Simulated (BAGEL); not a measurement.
**One shape, several levels: singlet [COF3]+**

Wanted: a comparison of 6 runs (HF/3-21G, HF/6-31G*, HF/def2-SVPD, B3LYP/6-31G*, B3LYP/def2-SVPD, RI-MP2/def2-SVPD) of singlet [COF3]+. 

The calculation is run with BAGEL 1.2.2.

**1. Starting point**

[COF3]+ has 5 atoms, charge +1, and is taken as a singlet. SMILES of the parent species: `[O]C(F)(F)F`. The coordinates come from a GFN2-xTB relaxation. That shape belongs to the parent species and isn't relaxed for this state.

Bond lengths: O1–C2 1.265 Å, C2–F3 1.368 Å, C2–F4 1.350 Å, C2–F5 1.358 Å. Angles: O1–C2–F3 111.7°, O1–C2–F4 114.9°, O1–C2–F5 113.5°, F3–C2–F4 105.3°, F3–C2–F5 105.1°, F4–C2–F5 105.4°.

**2. The energy at HF/3-21G (density fitting with qzvpp-jkfit) (run 1)**

hf.json

```json
{ "bagel": [

{
  "title": "molecule",
  "basis": "3-21g",
  "df_basis": "qzvpp-jkfit",
  "angstrom": true,
  "geometry": [
    { "atom": "O", "xyz": [      -0.853800,       0.119230,       1.020560 ] },
    { "atom": "C", "xyz": [      -0.055290,       0.005440,       0.045550 ] },
    { "atom": "F", "xyz": [       1.153020,      -0.503760,       0.436540 ] },
    { "atom": "F", "xyz": [      -0.479920,      -0.807890,      -0.944710 ] },
    { "atom": "F", "xyz": [       0.235990,       1.186970,      -0.557940 ] }
  ]
},

{ "title": "hf", "charge": 1 },

{ "title": "print", "file": "orbitals.molden", "orbitals": true }

]}
```

Started as:

```console
$ BAGEL_NUM_THREADS=1 BAGEL hf.json > hf.out
```

Output:

```text
* using 1 threads per process

  ===============================================================
  ===============================================================

  *** Geometry ***

  { "atom" : "O", "xyz" : [     -1.613448,      0.225312,      1.928579 ] },
  { "atom" : "C", "xyz" : [     -0.104483,      0.010280,      0.086077 ] },
  { "atom" : "F", "xyz" : [      2.178892,     -0.951968,      0.824941 ] },
  { "atom" : "F", "xyz" : [     -0.906917,     -1.526691,     -1.785243 ] },
  { "atom" : "F", "xyz" : [      0.445956,      2.243048,     -1.054354 ] },

  Number of auxiliary basis functions:      383

  Since a DF basis is specified, we compute 2- and 3-index integrals:
    o Being stored without compression. Storage requirement is 0.006 GB

  Number of basis functions:       45
  Number of electrons      :       41

    * METHOD: MOLECULE                             0.10

  *** RHF ***

  === Nuclear Repulsion ===
   194.8003603351

      * DIIS with orbital gradients will be used.

  === RHF iteration (3-21g) ===
      0       -407.81523606          0.04275008           0.02
      1       -407.96324258          0.03508486           0.02
      2       -408.13226659          0.00466161           0.02
[... 36 lines of this table left out ...]
     39       -408.14068397          0.00000001           0.02
    * SCF iteration converged.

    * Permanent dipole moment:
           (    0.917659,    -0.154553,    -1.383790) a.u.

    * METHOD: HF                                   0.82

    * METHOD: PRINT                                0.01

  ===============================================================
```

Wall time 1.1 s (1 thread of Arm Neoverse V1, shared host).

**3. The energy at HF/6-31G(d) (density fitting with qzvpp-jkfit, spherical functions) (run 2)**

input.json

```json
{ "bagel" : [

{
  "title" : "molecule",
  "basis" : "6-31gs.json",
  "df_basis" : "qzvpp-jkfit",
  "angstrom" : "true",
  "geometry" : [
    { "atom" : "O", "xyz" : [      -0.853800,       0.119230,       1.020560 ] },
    { "atom" : "C", "xyz" : [      -0.055290,       0.005440,       0.045550 ] },
    { "atom" : "F", "xyz" : [       1.153020,      -0.503760,       0.436540 ] },
    { "atom" : "F", "xyz" : [      -0.479920,      -0.807890,      -0.944710 ] },
    { "atom" : "F", "xyz" : [       0.235990,       1.186970,      -0.557940 ] }
  ]
},

{ "title" : "hf", "charge" : 1 },

{ "title" : "print", "file" : "orbitals.molden", "orbitals" : "true" }

]}
```

The basis set 6-31G* is read from a file made from the Basis Set Exchange's data (not shown).

Started as:

```console
$ BAGEL_NUM_THREADS=1 BAGEL input.json > input.out
```

Output:

```text
* using 1 threads per process

  ===============================================================
  ===============================================================

  *** Geometry ***

  { "atom" : "O", "xyz" : [     -1.613448,      0.225312,      1.928579 ] },
  { "atom" : "C", "xyz" : [     -0.104483,      0.010280,      0.086077 ] },
  { "atom" : "F", "xyz" : [      2.178892,     -0.951968,      0.824941 ] },
  { "atom" : "F", "xyz" : [     -0.906917,     -1.526691,     -1.785243 ] },
  { "atom" : "F", "xyz" : [      0.445956,      2.243048,     -1.054354 ] },

  Number of auxiliary basis functions:      383

  Since a DF basis is specified, we compute 2- and 3-index integrals:
    o Being stored without compression. Storage requirement is 0.015 GB

  Number of basis functions:       70
  Number of electrons      :       41

    * METHOD: MOLECULE                             0.13

  *** RHF ***

  === Nuclear Repulsion ===
   194.8003603351

      * DIIS with orbital gradients will be used.

  === RHF iteration (6-31gs.json) ===
      0       -410.02653555          0.03409515           0.03
      1       -410.14660795          0.02788941           0.03
      2       -410.36056644          0.00373376           0.03
[... 42 lines of this table left out ...]
     45       -410.36992003          0.00000001           0.03
    * SCF iteration converged.

    * Permanent dipole moment:
           (    0.944863,    -0.145181,    -1.362581) a.u.

    * METHOD: HF                                   1.55

    * METHOD: PRINT                                0.01

  ===============================================================
```

Run time: 1.8 s. Hardware: 1 thread of Arm Neoverse V1, shared host.

Runs 3 to 5 aren't shown in full; the table further down has their settings and results.

**4. The energy at RI-MP2/def2-SVPD (density fitting with qzvpp-jkfit) (run 6)**

calc.json

```json
{ "bagel" : [

{
  "title" : "molecule",
  "basis" : "def2-svpd.json",
  "df_basis" : "qzvpp-jkfit",
  "angstrom" : true,
  "geometry" : [
    { "atom" : "O", "xyz" : [   -0.853800,    0.119230,    1.020560 ] },
    { "atom" : "C", "xyz" : [   -0.055290,    0.005440,    0.045550 ] },
    { "atom" : "F", "xyz" : [    1.153020,   -0.503760,    0.436540 ] },
    { "atom" : "F", "xyz" : [   -0.479920,   -0.807890,   -0.944710 ] },
    { "atom" : "F", "xyz" : [    0.235990,    1.186970,   -0.557940 ] }
  ]
},
{ "title" : "hf", "charge" : 1 },
{ "title" : "mp2", "charge" : 1, "ncore" : 5 }

]}
```

The basis set def2-SVPD is read from a file made from the Basis Set Exchange's data (not shown).

Started as:

```console
$ BAGEL_NUM_THREADS=1 BAGEL calc.json > calc.out
```

Output:

```text
* using 1 threads per process

  ===============================================================
  ===============================================================

  *** Geometry ***

[... 29 lines left out ...]
    * SCF iteration converged.
[... 1 line left out ...]
    * Permanent dipole moment:
[... 2 lines left out ...]
    * METHOD: HF                                   2.11

  *** RHF ***

  === Nuclear Repulsion ===
   194.8003603351

      * DIIS with orbital gradients will be used.

  === RHF iteration (def2-svpd.json) ===
      0       -410.05388233          0.00000001           0.05
    * SCF iteration converged.

    * Permanent dipole moment:
           (    0.953473,    -0.144998,    -1.367632) a.u.

  === DF-MP2 calculation ===

    * freezing 5 orbitals
    * 3-index integral transformation done
    * assembly done

      MP2 correlation energy:   -0.8568403021      0.06

      MP2 total energy:       -410.9107226355

    * METHOD: MP2                                  0.19

  ===============================================================
```

Wall time 2.6 s (1 thread of Arm Neoverse V1, shared host); peak memory 0.12 GiB.

**5. The series**

```tsv
run	level	frozen core orbitals	energy (Eh)	HOMO energy (eV)	LUMO energy (eV)	HOMO–LUMO gap (eV)	wall time
1	HF/3-21G (density fitting with qzvpp-jkfit)	–	-408.140684	-25.43	-14.80	10.63	1.1 s
2	HF/6-31G* (density fitting with qzvpp-jkfit, spherical functions)	–	-410.369920	-25.27	-14.36	10.91	1.8 s
3	HF/def2-SVPD (density fitting with qzvpp-jkfit)	–	-410.053882	-25.51	-14.50	11.01	2.5 s
4	B3LYP/6-31G* (density fitting with qzvpp-jkfit, spherical functions)	–	-412.194721	-19.69	-18.27	1.42	15 s
5	B3LYP/def2-SVPD (density fitting with qzvpp-jkfit)	–	-411.900641	-20.05	-18.62	1.43	24 s
6	RI-MP2/def2-SVPD (density fitting with qzvpp-jkfit)	5	-410.910723	–	–	–	2.6 s
```

**6. What came out**

| quantity | value |
| --- | --- |
| run 6: total energy | -410.91072 Eh |
| run 6: correlation energy (5 core orbitals frozen) | -856.8 mEh |

In words: Among the like runs compared (one geometry, species and surroundings), the HOMO–LUMO gap runs from 1.42 eV (B3LYP/6-31G*) to 11.01 eV (HF/def2-SVPD). The two ends differ in method and basis. All runs together took 47 s, the longest 24 s.
